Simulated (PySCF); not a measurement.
Molecule: SMILES C=CC=C, C$_{4}$H$_{6}$.

Atoms are numbered as in `[CH2:1]=[CH:2][CH:3]=[CH2:4]` (H(Xn): hydrogen on atom n). Ha(C4) is cis to C2; Ha(C1) is cis to C3; Hb(C4) is trans to C2; Hb(C1) is trans to C3.

Geometry PBE0-D3(BJ)/def2-SVP throughout; GIAO in PySCF 2.14, gas phase, one conformer, non-relativistic; equivalent atoms averaged; functional PBE0.

Task: How do the absolute shieldings σ depend on the basis set? (ppm; last column core-seconds on shared hosts with different chips, so compare them loosely)

Result: 
```tsv
basis set	functions	C2/C3	C1/C4	H(C2)/H(C3)	Hb(C1)/Hb(C4)	Ha(C1)/Ha(C4)	core-s
STO-3G	26	120.8	127.2	26.50	27.18	27.33	1.9
6-31G	48	64.3	81.5	25.93	27.07	26.98	4.1
pcSseg-0	48	43.6	59.9	26.42	27.21	27.19	1.7
6-31G*	68	62.2	78.7	25.61	26.79	26.73	5
def2-SVP	86	56.4	74.6	25.09	26.14	26.09	5.2
cc-pVDZ	86	58.2	77.2	24.92	26.02	25.94	3.3
pcSseg-1	98	38.1	58.5	24.82	25.87	25.80	5.8
6-311+G(2d,p)	144	41.8	63.7	24.80	26.19	26.06	15
aug-cc-pVDZ	146	55.8	77.4	24.61	25.92	25.85	6.7
def2-TZVP	160	40.6	62.8	24.77	26.13	26.03	12
IGLO-III	200	34.0	56.8	24.67	26.02	25.93	9.5
cc-pVTZ	204	42.3	63.9	24.65	25.93	25.85	10
pcSseg-2	228	33.2	55.8	24.51	25.86	25.76	12
```

Task: Which nucleus moves most, in ppm?

Result: C2/C3 (alkene CH): from 33.2 ppm with pcSseg-2 to 120.8 ppm with STO-3G. The smallest spread is 1.36 ppm, at Hb(C1)/Hb(C4). Proton shifts span only some 12 ppm, so a few tenths of a ppm matter as much there as several ppm in carbon.

Task: Taking the largest basis, pcSseg-2 (228 functions), as the yardstick, rank the others by their worst heavy-atom deviation.

Result: IGLO-III 0.9 ppm (200 functions), pcSseg-1 4.9 ppm (98 functions), def2-TZVP 7.3 ppm (160 functions), 6-311+G(2d,p) 8.6 ppm (144 functions), cc-pVTZ 9.1 ppm (204 functions), pcSseg-0 10.4 ppm (48 functions), aug-cc-pVDZ 22.6 ppm (146 functions), def2-SVP 23.2 ppm (86 functions), cc-pVDZ 25.0 ppm (86 functions), 6-31G* 29.0 ppm (68 functions), 6-31G 31.1 ppm (48 functions), STO-3G 87.6 ppm (26 functions).

A small basis that lands close on one nucleus may do so by chance; judge by the trend and by all nuclei.

Hardware for the timed runs behind this: one thread of Arm Neoverse V2 (where recorded). Some machines were shared with other jobs.
